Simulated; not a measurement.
Input file:

```yaml
crystal:
  periodic: [false, false, false]
  atoms:
    - {symbol: C, position_ang: [0.097117, 0.215278, 2.946561]}
    - {symbol: Si, position_ang: [-0.067757, -0.162934, 1.265004]}
    - {symbol: Ge, position_ang: [0.008863, 0.011131, -0.981096]}
    - {symbol: H, position_ang: [0.091972, 1.172592, 0.345518]}
basis:
  gaussian: {orbitals: cc-pVDZ}
magnetization: {spin_polarized: false, initial_magnetization: 3}
correlation: {method: ccsdt_q, electrons: outside_noble_gas}
```

```sh
$ dft run in.yaml --threads 1 --pin off --events-out ev --progress --plain --max-ram 2393MiB
```

Q: Roughly how long does this take on 1 thread of Arm Neoverse V1, shared host, and how much host memory?

A: 3.8 min wall and 0.98 GiB.

```
1256 factors; integrals over basis functions are off by at most 2.3e-7 eV
mean field evaluation 1: about -65371.3958 eV, gradient 1.6e1 eV
mean field evaluation 2: about -65371.4017 eV, gradient 1.6e1 eV
mean field evaluation 4: about -65373.6740 eV, gradient 4.1e0 eV
mean field evaluation 8: about -65374.5810 eV, gradient 3.4e-1 eV
mean field evaluation 16: about -65374.9217 eV, gradient 1.4e0 eV
mean field evaluation 32: about -65374.5831 eV, gradient 2.1e-1 eV
mean field evaluation 64: about -65374.5831 eV, gradient 1.9e-5 eV
mean field evaluation 96: about -65374.5973 eV, gradient 1.9e-1 eV
mean field evaluation 128: about -65374.5986 eV, gradient 7.7e-3 eV
mean field evaluation 160: about -65373.3953 eV, gradient 3.5e0 eV
...
mean field -65374.98429106 eV, -2402.4863599404 hartree, gradient 2.2e-6 eV, S^2 3.750000; 9 other end points of the search recorded, 0 dependent functions left out
...
determinant -65374.98429106 eV, -2402.4863599404 hartree, with singles and doubles -65382.88239771 eV, -2402.7766100062 hartree
determinant -65374.59856627 eV, -2402.4721848158 hartree, with singles and doubles -65382.35822254 eV, -2402.7573469244 hartree
determinant -65374.59634579 eV, -2402.4721032148 hartree, with singles and doubles -65382.83864632 eV, -2402.7750021725 hartree
determinant -65374.58313030 eV, -2402.4716175544 hartree, with singles and doubles -65382.88921792 eV, -2402.7768606445 hartree
determinant -65372.06849110 eV, -2402.3792062686 hartree, with singles and doubles -65379.77634097 eV, -2402.6624645266 hartree
determinant -65374.98429106 eV, -2402.4863599404 hartree, with singles and doubles -65382.90443086 eV, -2402.7774197099 hartree
determinant -65374.59856627 eV, -2402.4721848158 hartree, with singles and doubles -65382.34227886 eV, -2402.7567610048 hartree
determinant -65374.59634579 eV, -2402.4721032148 hartree, with singles and doubles -65382.88986246 eV, -2402.7768843310 hartree
determinant -65374.58313030 eV, -2402.4716175544 hartree, with singles and doubles -65382.89799158 eV, -2402.7771830705 hartree
unrestricted determinant -65375.76523688 eV, -2402.5150591702 hartree, S^2 4.2837
20 core orbitals not correlated: weight in the atoms' cores, before any rotation towards them, 1.000 or more for the frozen orbitals, at most 0.000 for the correlated occupied ones
reference -65374.58313030 eV, -2402.4716175544 hartree; 8, 5 occupied and 36, 39 virtual orbitals, 1256 factors
second order -6.91674644 eV of doubles, -0.27321323 eV of singles
...
cycle  23  -8.83698900 eV  change    1.1e-5 eV  update   2.3e-5
cycle  24  -8.83700802 eV  change   -1.9e-5 eV  update   1.6e-5
cycle  25  -8.83702770 eV  change   -2.0e-5 eV  update   1.2e-5
cycle  26  -8.83703364 eV  change   -5.9e-6 eV  update   9.1e-6
cycle  27  -8.83703825 eV  change   -4.6e-6 eV  update   6.4e-6
cycle  28  -8.83703354 eV  change    4.7e-6 eV  update   5.2e-6
cycle  29  -8.83703430 eV  change   -7.6e-7 eV  update   4.1e-6
cycle  30  -8.83703841 eV  change   -4.1e-6 eV  update   2.9e-6
cycle  31  -8.83703973 eV  change   -1.3e-6 eV  update   1.9e-6
cycle  32  -8.83703985 eV  change   -1.2e-7 eV  update   1.3e-6
perturbative correction -0.05134905 eV, -0.0018870426 hartree
Total energy: -65383.47151919 eV, -2402.7982598216 hartree
```

The determinant lies 0.40 eV above the lowest one of its kind in the log. The T1 diagnostic is 0.072.
